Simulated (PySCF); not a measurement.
# NO+ (nitrosonium): levels of theory compared

We compute a comparison of 5 runs (HF/STO-3G, HF/3-21G, B3LYP/6-31G*, SVWN5/aug-cc-pVTZ, SCS-MP2/aug-cc-pVTZ) of NO+ (nitrosonium). The job is set up through a Python script.

The calculation is run with PySCF 2.14.0.

2 further runs of the same task are left out: 2 set aside as unsound or not needed. Runs told in other sessions of the task aren't counted.

### Step 1. The structure to begin with

NO+ has 2 atoms, charge +1, and is taken as a singlet. SMILES: `N#[O+]`. The bond length is the measured one.

Bond lengths: N1–O2 1.063 Å.

### Step 2. The energy at HF/STO-3G (run 1)

File calc.py:

```python
# nitrosyl
from pyscf import gto, scf

mol = gto.M(
    atom='''
N      0.000000     0.000000     0.000000
O      0.000000     0.000000     2.009195
''',
    verbose=3,
    max_memory=1860,
    unit='bohr',
    charge=1,
    basis='sto-3g',
)

hf = scf.RHF(mol)
hf.conv_tol = 1e-10
hf.kernel()
if not hf.converged:
    hf = hf.newton().run(hf.mo_coeff, hf.mo_occ)

e_final = hf.e_tot
print('Final energy', e_final)
```

Run with:

```bash
$ OMP_NUM_THREADS=1 python calc.py
```

The program printed:

```text
converged SCF energy = -127.186198074959
Final energy -127.18619807495865
```

Wall time 0.5 s (1 thread of Arm Neoverse V2, shared host); peak memory 0.099 GiB.

### Step 3. The energy at HF/3-21G (run 2)

File mol.xyz:

```xyz
2

N      0.000000     0.000000     0.000000
O      0.000000     0.000000     1.063220
```

File run.py:

```python
from pyscf import gto

mol = gto.M(
    atom='mol.xyz',
    max_memory=1860,
    basis='3-21g',
    verbose=4,
    spin=0,
    charge=1,
)

mf = mol.RHF()
mf.conv_tol = 1e-10
mf.kernel()
if not mf.converged:
    mf = mf.newton().run(mf.mo_coeff, mf.mo_occ)

etot = mf.e_tot
print(f'total energy: {etot:.8f} hartree')
```

Run with:

```bash
$ OMP_NUM_THREADS=1 python run.py
```

The program printed:

```text
PySCF version 2.14.0

[INPUT] num. atoms = 2
[INPUT] num. electrons = 14
[INPUT] charge = 1
[INPUT] spin (= nelec alpha-beta = 2S) = 0
[INPUT] symmetry False subgroup None
[INPUT] Mole.unit = angstrom
[INPUT] Symbol           X                Y                Z      unit          X                Y                Z       unit  Magmom
[INPUT]  1 N      0.000000000000   0.000000000000   0.000000000000 AA    0.000000000000   0.000000000000   0.000000000000 Bohr   0.0
[INPUT]  2 O      0.000000000000   0.000000000000   1.063220000000 AA    0.000000000000   0.000000000000   2.009194610160 Bohr   0.0

nuclear repulsion = 27.8718645355806
number of shells = 10
number of NR pGTOs = 30
number of NR cGTOs = 18
basis = 3-21g
ecp = {}

******** <class 'pyscf.scf.hf.RHF'> ********
method = RHF
initial guess = minao
damping factor = 0
level_shift factor = 0
DIIS = <class 'pyscf.scf.diis.CDIIS'>
diis_start_cycle = 1
diis_space = 8
diis_damp = 0
SCF conv_tol = 1e-10
SCF conv_tol_grad = None
SCF max_cycles = 50
direct_scf = True
direct_scf_tol = 1e-13
Set gradient conv threshold to 1e-05
Initial guess from minao.
init E= -128.882374671026
  HOMO = -0.486425035940201  LUMO = 0.00441535838170767  gap/eV = 13.35645
cycle= 1 E= -128.05080565173  delta_E= 0.832  |g|= 0.66  |ddm|= 1.85
  HOMO = -1.21975509722983  LUMO = -0.39636901225591  gap/eV = 22.40548
cycle= 2 E= -128.106638126248  delta_E= -0.0558  |g|= 0.428  |ddm|= 0.669
  HOMO = -1.1529895404109  LUMO = -0.331687387796137  gap/eV = 22.34877
cycle= 3 E= -128.133067545374  delta_E= -0.0264  |g|= 0.156  |ddm|= 0.313
  HOMO = -1.14398575726678  LUMO = -0.311135415927797  gap/eV = 22.66301
cycle= 4 E= -128.136792184851  delta_E= -0.00372  |g|= 0.00718  |ddm|= 0.0663
  HOMO = -1.14579853409662  LUMO = -0.310514748211162  gap/eV = 22.72923
cycle= 5 E= -128.136807650229  delta_E= -1.55e-05  |g|= 0.00117  |ddm|= 0.0171
  HOMO = -1.14592113771467  LUMO = -0.310655011293045  gap/eV = 22.72875
cycle= 6 E= -128.136807964673  delta_E= -3.14e-07  |g|= 0.000206  |ddm|= 0.00146
  HOMO = -1.14592285243282  LUMO = -0.310639099786789  gap/eV = 22.72923
cycle= 7 E= -128.13680797516  delta_E= -1.05e-08  |g|= 4.21e-05  |ddm|= 0.000247
  HOMO = -1.14591992785993  LUMO = -0.310641635850814  gap/eV = 22.72908
cycle= 8 E= -128.136807975823  delta_E= -6.63e-10  |g|= 5.51e-06  |ddm|= 9.04e-05
  HOMO = -1.14591948993149  LUMO = -0.310640811480862  gap/eV = 22.72909
cycle= 9 E= -128.13680797583  delta_E= -7.16e-12  |g|= 2.13e-07  |ddm|= 1.1e-05
  HOMO = -1.14591946369697  LUMO = -0.310640902435253  gap/eV = 22.72909
Extra cycle  E= -128.13680797583  delta_E= 2.84e-14  |g|= 9.77e-08  |ddm|= 4.12e-07
converged SCF energy = -128.13680797583
total energy: -128.13680798 hartree
```

It took 0.62 s on 1 thread of Arm Neoverse V2, shared host; peak memory 0.12 GiB.

Runs 3 to 4 aren't shown in full; the table further down has their settings and results.

### Step 4. A single-point energy at SCS-MP2/aug-cc-pVTZ (run 5)

File calc.py:

```python
from pyscf import gto, scf, mp

mol = gto.M(
    atom='''
N      0.000000     0.000000     0.000000
O      0.000000     0.000000     2.009195
''',
    charge=1,
    max_memory=1860,
    basis='aug-cc-pvtz',
    verbose=3,
    unit='bohr',
)

hf = scf.RHF(mol)
hf.conv_tol = 1e-10
hf.kernel()
if not hf.converged:
    hf = hf.newton().run(hf.mo_coeff, hf.mo_occ)

pt = mp.MP2(hf, frozen=2).run()
etot = hf.e_tot + 1.2 * pt.e_corr_os + pt.e_corr_ss / 3
print(f'total energy: {etot:.8f} hartree')
```

Run with:

```bash
$ OMP_NUM_THREADS=1 python calc.py
```

The program printed:

```text
converged SCF energy = -128.966245630676
E(RMP2) = -129.376394797792  E_corr = -0.410149167116259
E(SCS-RMP2) = -129.367143556095  E_corr = -0.400897925419169
total energy: -129.36714356 hartree
```

Wall time 1.4 s (1 thread of Arm Neoverse V2, shared host); peak memory 0.2 GiB.

### Step 5. All runs side by side

| run | level | integration grid | frozen core orbitals | energy (Eh) | HOMO energy (eV) | LUMO energy (eV) | HOMO–LUMO gap (eV) | wall time |
| --- | --- | --- | --- | --- | --- | --- | --- | --- |
| 1 | HF/STO-3G | – | – | -127.186198 | -30.52 | -7.99 | 22.53 | 0.5 s |
| 2 | HF/3-21G | – | – | -128.136808 | -31.18 | -8.45 | 22.73 | 0.62 s |
| 3 | B3LYP/6-31G* (spherical functions) | 5 | – | -129.527310 | -25.06 | -13.55 | 11.52 | 1.5 s |
| 4 | SVWN5/aug-cc-pVTZ | 5 | – | -128.622209 | -23.19 | -14.81 | 8.38 | 3.3 s |
| 5 | SCS-MP2/aug-cc-pVTZ | – | 2 | -129.367144 | -30.99 | -7.60 | 23.39 | 1.4 s |

### Step 6. Outcome

| quantity | value |
| --- | --- |
| run 5: total energy | -129.36714 Eh |
| run 5: HOMO energy (Hartree–Fock orbitals) | -30.99 eV |
| run 5: LUMO energy (Hartree–Fock orbitals) | -7.60 eV |
| run 5: HOMO–LUMO gap (Hartree–Fock orbitals) | 23.39 eV |
| run 5: correlation energy (2 core orbitals frozen) | -400.9 mEh |

What this shows: Over runs 1, 2, 3, 4 the HOMO–LUMO gap runs from 8.38 eV (SVWN5/aug-cc-pVTZ) to 22.73 eV (HF/3-21G). The two ends differ in method and basis. Totals of different functionals can't be ranked against each other. In run 1 the basis is minimal, so the values are rough. All runs together took 7.4 s, the longest 3.3 s.
